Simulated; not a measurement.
Debugging harmonic frequencies at the relaxed geometry of Cl2HSi, SMILES Cl[SiH]Cl (the DFT code, driven from Python).

Input file `cl2hsi.xyz`:
```text
4

Cl   -1.63388    0.16599    0.87695
Si    0.18921   -0.37510    0.19320
Cl    0.24088   -0.28917   -1.82558
H    -1.33388    0.16599    0.87695
```

`cl2hsi_freq.py`
```python
"""Harmonic frequencies of Cl2HSi at its relaxed geometry."""

import dft
import numpy as np

geometry = dft.Crystal.molecule_from_extxyz("cl2hsi.xyz")

calculation = (
    geometry.calculation()
    .basis(gaussian="cc-pVDZ")
    .functional("CAM-B3LYP")
    .spin("collinear", total=1)
)
symbols = [site.symbol for site in geometry.cartesian_sites]
start = np.array([site.position_ang for site in geometry.cartesian_sites], dtype=float)
report = calculation.relax(force_tolerance=0.003, max_steps=30).run().report
end = np.array(report["positions_ang"])

print("final positions (A) and the move of each atom")
for symbol, xyz, old in zip(symbols, end, start):
    print(f"{symbol:2s} {xyz[0]:10.5f} {xyz[1]:10.5f} {xyz[2]:10.5f}   {np.linalg.norm(xyz - old):7.4f}")

# same settings at the minimum
minimum = dft.Crystal.molecule()
for symbol, xyz in zip(symbols, end):
    minimum = minimum.atom(symbol, xyz.tolist())
vibrating = (
    minimum.calculation()
    .basis(gaussian="cc-pVDZ")
    .functional("CAM-B3LYP")
    .spin("collinear", total=1)
    .phonons(temperatures=(100, 500, 100))
)
vib = vibrating.run().report["vibrations"]
sums = vib["harmonic_sums"]
modes = [m["omega_inv_cm"] for m in sums["modes_at_gamma"] if m["rigid_motion"] == "no"]
for number, w in enumerate(modes, start=1):
    print(f"mode {number:2d} {w:9.1f} 1/cm {w / 8065.544 * 1000:8.2f} meV")
print("imaginary modes:", sum(w < 0 for w in modes), " zero-point energy:", round(sums["zero_point_energy_ev"], 4), "eV")
print("T (K)   F_vib (eV)   S_vib (meV/K)   C_vib (meV/K)")
for row in zip(sums["temperatures_k"], sums["vibrational_free_energy_ev"], vib["entropy_ev_per_k"], vib["heat_capacity_ev_per_k"]):
    print(f"{row[0]:6.1f} {row[1]:11.4f} {1000 * row[2]:13.4f} {1000 * row[3]:15.4f}")
```

```console
$ python cl2hsi_freq.py
Traceback (most recent call last):
  File "cl2hsi_freq.py", line 16, in <module>
    report = calculation.relax(force_tolerance=0.003, max_steps=30).run().report
             ~~~~~~~~~~~~~~~~~~~~~~~~~~~~~~~~~~~~~~~~~~~~~~~~~~~~~~~~~~^^
  ...
dft.NonConvergedError: geometry relaxation did not converge after 30 steps: max|allowed force component| = 5.31e-2 eV/Å (threshold 3.0e-3). Raise `relax.max_steps` over both its present limit and 30, loosen `relax.f_tol`, or start from a geometry closer to equilibrium. Where this run's directory can be resumed (`checkpoint.write`), a resume goes on for up to `relax.max_steps` more
```
(Library frames cut from the traceback.)

What is wrong, and how is it mended?

The fault: two atoms almost overlap. The cap on steps that the faulty run carried goes too. Mended:

```diff
--- before
+++ after
@@ -15,3 +15,3 @@
 start = np.array([site.position_ang for site in geometry.cartesian_sites], dtype=float)
-report = calculation.relax(force_tolerance=0.003, max_steps=30).run().report
+report = calculation.relax(force_tolerance=0.003).run().report
 end = np.array(report["positions_ang"])
--- cl2hsi.xyz
+++ cl2hsi.xyz
@@ -6 +6 @@
-H    -1.33388    0.16599    0.87695
+H     1.20379    0.49829    0.75543
```

With that change:

`python cl2hsi_freq.py` gives:
```text
final positions (A) and the move of each atom
Cl   -1.66895    0.18285    0.90181    0.0462
Si    0.19657   -0.42312    0.20771    0.0507
Cl    0.25500   -0.28271   -1.86738    0.0446
H     1.21738    0.52300    0.75787    0.0283
mode  1     175.5 1/cm    21.76 meV
mode  2     508.5 1/cm    63.04 meV
mode  3     566.6 1/cm    70.24 meV
mode  4     655.7 1/cm    81.30 meV
mode  5     744.8 1/cm    92.34 meV
mode  6    2178.7 1/cm   270.13 meV
imaginary modes: 0  zero-point energy: 0.2994 eV
T (K)   F_vib (eV)   S_vib (meV/K)   C_vib (meV/K)
 100.0      0.2987        0.0269          0.0575
 200.0      0.2927        0.0967          0.1613
 300.0      0.2788        0.1813          0.2562
 400.0      0.2565        0.2640          0.3170
 500.0      0.2263        0.3393          0.3567
```

Notes:
- The frequencies are harmonic and unscaled, in a modest basis. 
- The species is open-shell (spin multiplicity 2).
- Finished in 45 s on 1 thread of Arm Neoverse V2, on a shared host, peak memory 0.25 GiB.

(Lines on the test bed's own set-up are left out of the output.)
